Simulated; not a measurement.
## Molecular dynamics of ClH4NSi

Input file:

```yaml
crystal:
  periodic: [false, false, false]
  atoms:
    - { symbol: Si, position_ang: [-0.429709, 0.125268, 0.472022] }
    - { symbol: H, position_ang: [1.075931, 0.112507, 1.244061] }
    - { symbol: Cl, position_ang: [2.247371, -0.224783, 0.303703] }
    - { symbol: "N", position_ang: [-0.929463, 1.429359, -0.503741] }
    - { symbol: H, position_ang: [-1.207091, 1.34709, -1.487662] }
    - { symbol: H, position_ang: [-0.863132, 2.402504, -0.189525] }
    - { symbol: H, position_ang: [-0.725709, -1.062447, -0.426158] }
basis:
  gaussian: { orbitals: def2-SVP }
hamiltonian:
  xc: lda
md:
  timestep: 0.5
  n_steps: 200
  ensemble: nve
  temperature: 300.0
  initial_velocities: maxwell_boltzmann
  seed: 8558
```

Launched with:

```bash
$ dft run input.yaml --threads 1 --pin off --max-ram 2048MiB --backend cpu --events-out ev --progress --plain --runs-dir out
```

It starts at the highest image of a converged band, a first-order saddle point between two minima.

Output, in part (one step line in 3, the closing report, with atoms numbered from 0):

```
md step     0: t =     0.00 fs  T =   300.0 K  F+E_penalty+E_count = -21862.20724902 eV  E_kin = 0.193890 eV  conserved = -21862.01335902 eV  (27 SCF iters)
md step     3: t =     1.50 fs  T =   270.7 K  F+E_penalty+E_count = -21862.18807189 eV  E_kin = 0.174964 eV  conserved = -21862.01310811 eV  (29 SCF iters)
md step     6: t =     3.00 fs  T =   222.4 K  F+E_penalty+E_count = -21862.15666041 eV  E_kin = 0.143719 eV  conserved = -21862.01294113 eV  (30 SCF iters)
md step     9: t =     4.50 fs  T =   190.9 K  F+E_penalty+E_count = -21862.13633312 eV  E_kin = 0.123356 eV  conserved = -21862.01297761 eV  (31 SCF iters)
md step    12: t =     6.00 fs  T =   177.6 K  F+E_penalty+E_count = -21862.12767547 eV  E_kin = 0.114780 eV  conserved = -21862.01289507 eV  (31 SCF iters)
md step    15: t =     7.50 fs  T =   194.1 K  F+E_penalty+E_count = -21862.13848445 eV  E_kin = 0.125457 eV  conserved = -21862.01302752 eV  (30 SCF iters)
md step    18: t =     9.00 fs  T =   212.3 K  F+E_penalty+E_count = -21862.15052061 eV  E_kin = 0.137223 eV  conserved = -21862.01329797 eV  (29 SCF iters)
md step    21: t =    10.50 fs  T =   187.7 K  F+E_penalty+E_count = -21862.13436003 eV  E_kin = 0.121301 eV  conserved = -21862.01305921 eV  (29 SCF iters)
md step    24: t =    12.00 fs  T =   159.6 K  F+E_penalty+E_count = -21862.11601304 eV  E_kin = 0.103135 eV  conserved = -21862.01287811 eV  (30 SCF iters)
md step    27: t =    13.50 fs  T =   160.2 K  F+E_penalty+E_count = -21862.11666841 eV  E_kin = 0.103565 eV  conserved = -21862.01310297 eV  (30 SCF iters)
md step    30: t =    15.00 fs  T =   154.3 K  F+E_penalty+E_count = -21862.11280369 eV  E_kin = 0.099698 eV  conserved = -21862.01310571 eV  (30 SCF iters)
md step    33: t =    16.50 fs  T =   138.6 K  F+E_penalty+E_count = -21862.10251345 eV  E_kin = 0.089549 eV  conserved = -21862.01296416 eV  (30 SCF iters)
md step    36: t =    18.00 fs  T =   134.8 K  F+E_penalty+E_count = -21862.10013406 eV  E_kin = 0.087097 eV  conserved = -21862.01303703 eV  (30 SCF iters)
md step    39: t =    19.50 fs  T =   136.5 K  F+E_penalty+E_count = -21862.10111116 eV  E_kin = 0.088190 eV  conserved = -21862.01292133 eV  (30 SCF iters)
md step    42: t =    21.00 fs  T =   162.2 K  F+E_penalty+E_count = -21862.11772578 eV  E_kin = 0.104818 eV  conserved = -21862.01290745 eV  (30 SCF iters)
md step    45: t =    22.50 fs  T =   209.5 K  F+E_penalty+E_count = -21862.14864480 eV  E_kin = 0.135408 eV  conserved = -21862.01323697 eV  (29 SCF iters)
md step    48: t =    24.00 fs  T =   219.9 K  F+E_penalty+E_count = -21862.15544503 eV  E_kin = 0.142145 eV  conserved = -21862.01330008 eV  (29 SCF iters)
md step    51: t =    25.50 fs  T =   182.9 K  F+E_penalty+E_count = -21862.13126939 eV  E_kin = 0.118241 eV  conserved = -21862.01302889 eV  (29 SCF iters)
md step    54: t =    27.00 fs  T =   149.2 K  F+E_penalty+E_count = -21862.10937633 eV  E_kin = 0.096457 eV  conserved = -21862.01291904 eV  (29 SCF iters)
md step    57: t =    28.50 fs  T =   147.9 K  F+E_penalty+E_count = -21862.10843211 eV  E_kin = 0.095580 eV  conserved = -21862.01285228 eV  (29 SCF iters)
md step    60: t =    30.00 fs  T =   190.6 K  F+E_penalty+E_count = -21862.13611330 eV  E_kin = 0.123171 eV  conserved = -21862.01294191 eV  (29 SCF iters)
md step    63: t =    31.50 fs  T =   254.5 K  F+E_penalty+E_count = -21862.17774943 eV  E_kin = 0.164496 eV  conserved = -21862.01325389 eV  (29 SCF iters)
md step    66: t =    33.00 fs  T =   283.2 K  F+E_penalty+E_count = -21862.19622490 eV  E_kin = 0.183030 eV  conserved = -21862.01319480 eV  (30 SCF iters)
md step    69: t =    34.50 fs  T =   288.1 K  F+E_penalty+E_count = -21862.19905013 eV  E_kin = 0.186222 eV  conserved = -21862.01282825 eV  (30 SCF iters)
md step    72: t =    36.00 fs  T =   336.4 K  F+E_penalty+E_count = -21862.23017082 eV  E_kin = 0.217388 eV  conserved = -21862.01278268 eV  (29 SCF iters)
md step    75: t =    37.50 fs  T =   445.6 K  F+E_penalty+E_count = -21862.30072362 eV  E_kin = 0.287964 eV  conserved = -21862.01275939 eV  (29 SCF iters)
md step    78: t =    39.00 fs  T =   623.7 K  F+E_penalty+E_count = -21862.41571104 eV  E_kin = 0.403075 eV  conserved = -21862.01263609 eV  (28 SCF iters)
md step    81: t =    40.50 fs  T =   889.4 K  F+E_penalty+E_count = -21862.58761237 eV  E_kin = 0.574811 eV  conserved = -21862.01280145 eV  (28 SCF iters)
md step    84: t =    42.00 fs  T =  1220.5 K  F+E_penalty+E_count = -21862.80156480 eV  E_kin = 0.788796 eV  conserved = -21862.01276861 eV  (28 SCF iters)
md step    87: t =    43.50 fs  T =  1631.4 K  F+E_penalty+E_count = -21863.06678854 eV  E_kin = 1.054352 eV  conserved = -21862.01243640 eV  (27 SCF iters)
md step    90: t =    45.00 fs  T =  2174.2 K  F+E_penalty+E_count = -21863.41821334 eV  E_kin = 1.405183 eV  conserved = -21862.01303073 eV  (27 SCF iters)
md step    93: t =    46.50 fs  T =  2736.9 K  F+E_penalty+E_count = -21863.78348930 eV  E_kin = 1.768857 eV  conserved = -21862.01463192 eV  (27 SCF iters)
md step    96: t =    48.00 fs  T =  3062.5 K  F+E_penalty+E_count = -21863.99465297 eV  E_kin = 1.979305 eV  conserved = -21862.01534774 eV  (27 SCF iters)
md step    99: t =    49.50 fs  T =  3051.1 K  F+E_penalty+E_count = -21863.98686377 eV  E_kin = 1.971910 eV  conserved = -21862.01495385 eV  (27 SCF iters)
md step   102: t =    51.00 fs  T =  2797.9 K  F+E_penalty+E_count = -21863.82248160 eV  E_kin = 1.808280 eV  conserved = -21862.01420146 eV  (28 SCF iters)
md step   105: t =    52.50 fs  T =  2462.9 K  F+E_penalty+E_count = -21863.60529700 eV  E_kin = 1.591789 eV  conserved = -21862.01350829 eV  (28 SCF iters)
md step   108: t =    54.00 fs  T =  2180.6 K  F+E_penalty+E_count = -21863.42277197 eV  E_kin = 1.409326 eV  conserved = -21862.01344616 eV  (28 SCF iters)
md step   111: t =    55.50 fs  T =  1967.9 K  F+E_penalty+E_count = -21863.28548060 eV  E_kin = 1.271822 eV  conserved = -21862.01365843 eV  (28 SCF iters)
md step   114: t =    57.00 fs  T =  1794.1 K  F+E_penalty+E_count = -21863.17296638 eV  E_kin = 1.159500 eV  conserved = -21862.01346638 eV  (27 SCF iters)
md step   117: t =    58.50 fs  T =  1694.4 K  F+E_penalty+E_count = -21863.10857455 eV  E_kin = 1.095113 eV  conserved = -21862.01346144 eV  (27 SCF iters)
md step   120: t =    60.00 fs  T =  1670.4 K  F+E_penalty+E_count = -21863.09380932 eV  E_kin = 1.079590 eV  conserved = -21862.01421897 eV  (27 SCF iters)
md step   123: t =    61.50 fs  T =  1604.0 K  F+E_penalty+E_count = -21863.05137767 eV  E_kin = 1.036657 eV  conserved = -21862.01472018 eV  (27 SCF iters)
md step   126: t =    63.00 fs  T =  1495.5 K  F+E_penalty+E_count = -21862.97928811 eV  E_kin = 0.966566 eV  conserved = -21862.01272178 eV  (27 SCF iters)
md step   129: t =    64.50 fs  T =  1731.7 K  F+E_penalty+E_count = -21863.13189508 eV  E_kin = 1.119210 eV  conserved = -21862.01268462 eV  (27 SCF iters)
md step   132: t =    66.00 fs  T =  2282.6 K  F+E_penalty+E_count = -21863.49137796 eV  E_kin = 1.475220 eV  conserved = -21862.01615821 eV  (27 SCF iters)
md step   135: t =    67.50 fs  T =  2537.9 K  F+E_penalty+E_count = -21863.65648676 eV  E_kin = 1.640240 eV  conserved = -21862.01624723 eV  (27 SCF iters)
md step   138: t =    69.00 fs  T =  2390.2 K  F+E_penalty+E_count = -21863.55962304 eV  E_kin = 1.544804 eV  conserved = -21862.01481899 eV  (27 SCF iters)
md step   141: t =    70.50 fs  T =  2086.8 K  F+E_penalty+E_count = -21863.36254006 eV  E_kin = 1.348709 eV  conserved = -21862.01383121 eV  (27 SCF iters)
md step   144: t =    72.00 fs  T =  1825.5 K  F+E_penalty+E_count = -21863.19341174 eV  E_kin = 1.179819 eV  conserved = -21862.01359233 eV  (27 SCF iters)
md step   147: t =    73.50 fs  T =  1659.8 K  F+E_penalty+E_count = -21863.08643073 eV  E_kin = 1.072700 eV  conserved = -21862.01373102 eV  (27 SCF iters)
md step   150: t =    75.00 fs  T =  1580.0 K  F+E_penalty+E_count = -21863.03443128 eV  E_kin = 1.021161 eV  conserved = -21862.01326992 eV  (27 SCF iters)
md step   153: t =    76.50 fs  T =  1671.0 K  F+E_penalty+E_count = -21863.09304857 eV  E_kin = 1.079948 eV  conserved = -21862.01310077 eV  (27 SCF iters)
md step   156: t =    78.00 fs  T =  1939.4 K  F+E_penalty+E_count = -21863.26821401 eV  E_kin = 1.253410 eV  conserved = -21862.01480423 eV  (27 SCF iters)
md step   159: t =    79.50 fs  T =  2060.6 K  F+E_penalty+E_count = -21863.34844534 eV  E_kin = 1.331754 eV  conserved = -21862.01669139 eV  (27 SCF iters)
md step   162: t =    81.00 fs  T =  1745.9 K  F+E_penalty+E_count = -21863.14291286 eV  E_kin = 1.128390 eV  conserved = -21862.01452270 eV  (27 SCF iters)
md step   165: t =    82.50 fs  T =  1464.5 K  F+E_penalty+E_count = -21862.95760434 eV  E_kin = 0.946494 eV  conserved = -21862.01111058 eV  (27 SCF iters)
md step   168: t =    84.00 fs  T =  1773.9 K  F+E_penalty+E_count = -21863.16073891 eV  E_kin = 1.146476 eV  conserved = -21862.01426251 eV  (27 SCF iters)
md step   171: t =    85.50 fs  T =  2172.4 K  F+E_penalty+E_count = -21863.41953580 eV  E_kin = 1.404030 eV  conserved = -21862.01550591 eV  (27 SCF iters)
md step   174: t =    87.00 fs  T =  2307.3 K  F+E_penalty+E_count = -21863.50569522 eV  E_kin = 1.491185 eV  conserved = -21862.01451064 eV  (26 SCF iters)
md step   177: t =    88.50 fs  T =  2294.4 K  F+E_penalty+E_count = -21863.49668936 eV  E_kin = 1.482897 eV  conserved = -21862.01379241 eV  (27 SCF iters)
md step   180: t =    90.00 fs  T =  2272.5 K  F+E_penalty+E_count = -21863.48212595 eV  E_kin = 1.468718 eV  conserved = -21862.01340772 eV  (28 SCF iters)
md step   183: t =    91.50 fs  T =  2312.4 K  F+E_penalty+E_count = -21863.50798001 eV  E_kin = 1.494472 eV  conserved = -21862.01350811 eV  (28 SCF iters)
md step   186: t =    93.00 fs  T =  2388.7 K  F+E_penalty+E_count = -21863.55773111 eV  E_kin = 1.543835 eV  conserved = -21862.01389584 eV  (27 SCF iters)
md step   189: t =    94.50 fs  T =  2415.7 K  F+E_penalty+E_count = -21863.57570609 eV  E_kin = 1.561258 eV  conserved = -21862.01444852 eV  (27 SCF iters)
md step   192: t =    96.00 fs  T =  2277.1 K  F+E_penalty+E_count = -21863.48657473 eV  E_kin = 1.471658 eV  conserved = -21862.01491678 eV  (28 SCF iters)
md step   195: t =    97.50 fs  T =  1901.3 K  F+E_penalty+E_count = -21863.24263346 eV  E_kin = 1.228828 eV  conserved = -21862.01380552 eV  (28 SCF iters)
md step   198: t =    99.00 fs  T =  1492.6 K  F+E_penalty+E_count = -21862.97682423 eV  E_kin = 0.964635 eV  conserved = -21862.01218911 eV  (28 SCF iters)
md step   200: t =   100.00 fs  T =  1352.9 K  F+E_penalty+E_count = -21862.88678763 eV  E_kin = 0.874400 eV  conserved = -21862.01238757 eV  (26 SCF iters)
Total energy: -21862.88681684 eV, -803.4462713219 hartree
Atom 0 at    -0.256996     0.021612     0.499380 Å, force     0.156501     1.295152    -1.281878 eV/Å
Atom 1 at    -0.877609     0.346002     1.757701 Å, force     0.699469     0.864583     1.783580 eV/Å
Atom 2 at     2.072378    -0.142924     0.233127 Å, force    -2.658374    -0.389213     0.504991 eV/Å
Atom 3 at    -0.704652     1.406026    -0.482755 Å, force     0.320966    -1.352954    -0.770632 eV/Å
Atom 4 at    -0.449294     1.352399    -1.492044 Å, force    -0.284673     0.082188     0.575596 eV/Å
Atom 5 at    -0.673714     2.376538    -0.177596 Å, force     0.261947     0.155908     0.387740 eV/Å
Atom 6 at    -1.501208    -0.941845     0.480844 Å, force     1.504165    -0.655665    -1.199395 eV/Å
Dipole moment:    -0.249351     0.234748    -0.155806 e Å
```

All steps were run. The conserved energy stayed within 0.48 meV per atom of its start (net change 0.14 meV per atom), so the integration is sound. The kinetic energy rose, since the run started high on the potential surface and went downhill. A run of 0.1 ps of so small a system gives no equilibrium averages. The orbitals stay closed-shell, which can raise the energy where a bond breaks towards radicals; this wasn't checked here.

Between its relaxed ends the band would form H2–Cl3 and break Si1–H2, Si1–Cl3. These pairs go: H2–Cl3 1.54 → 3.36 Å, Si1–H2 1.69 → 1.44 Å, Si1–Cl3 2.71 → 2.35 Å. In the last frame they stand as before the step (other bonds may differ from the relaxed reactants and products). These pairs come and go: their bonding changes 6 times, last at 76 of 100 fs, so the outcome isn't settled. It ends as one piece, ClH4NSi. Pairs count as bonded within 1.25 times the sum of covalent radii (0.12 Å more for H–H).

Last frame:

```xyz
7
Properties=species:S:1:pos:R:3
Si -0.257 0.022 0.499
H -0.878 0.346 1.758
Cl 2.072 -0.143 0.233
N -0.705 1.406 -0.483
H -0.449 1.352 -1.492
H -0.674 2.377 -0.178
H -1.501 -0.942 0.481
```

Run time: 5.2 min on 1 thread of Arm Neoverse N1 (shared host), peak memory 0.11 GiB.
